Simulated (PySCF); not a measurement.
Gas-phase reaction: 4 vinylsilane + 2 SiHCl → t-C2H2Cl2 + 6 H2CSiH2

Method: PySCF energies plus ideal-gas RRHO corrections (1 bar). † marks an energy on the PBE0/def2-TZVP geometry and frequencies; other levels use their own. CCSD(T) freezes the core. 6-31G* has spherical d functions here. All species are closed-shell singlets. B3LYP is the form with VWN-RPA correlation. SiHCl, H2CSiH2: computed as isolated molecules; such fragments, hydroxides, amides, oligomers or adducts are transient or little studied in the gas. CCSD(T) isn't extrapolated to the basis-set limit; its ΔH°(298 K) is 679.7 kJ in def2-SVP and 664.8 kJ in def2-TZVPP. The harmonic model lacks anharmonicity and excited electronic states, which grow with temperature; levels with a mode under 35 cm⁻¹ are left out. Internal rotation in vinylsilane is treated as a harmonic vibration of one conformer, which makes the entropy rough.

ΔH° and ΔS° at 298 K: B3LYP/6-31G* 688 kJ, 117 J/K; B3LYP/def2-TZVP† 663 kJ, 112 J/K; BLYP/def2-TZVP† 615 kJ, 112 J/K; CCSD(T)/def2-SVP† 680 kJ, 112 J/K; CCSD(T)/def2-TZVPP† 665 kJ, 112 J/K.

Q: With the heat capacities included, give log10 K (1 bar) at 600, 1000, 1200, 1400, 1600 K from B3LYP/6-31G*, B3LYP/def2-TZVP†, BLYP/def2-TZVP†, CCSD(T)/def2-SVP†, CCSD(T)/def2-TZVPP†.

A: 
```
T (K)  B3LYP/6-31G*  B3LYP/def2-TZVP†  BLYP/def2-TZVP†  CCSD(T)/def2-SVP†  CCSD(T)/def2-TZVPP†
-----  ------------  ----------------  ---------------  -----------------  -------------------
600           -53.6             -51.7            -47.5              -53.1                -51.8
1000          -29.5             -28.5            -26.0              -29.3                -28.5
1200          -23.4             -22.7            -20.6              -23.4                -22.7
1400          -19.2             -18.6            -16.8              -19.2                -18.6
1600          -16.0             -15.5            -13.9              -16.0                -15.5
```
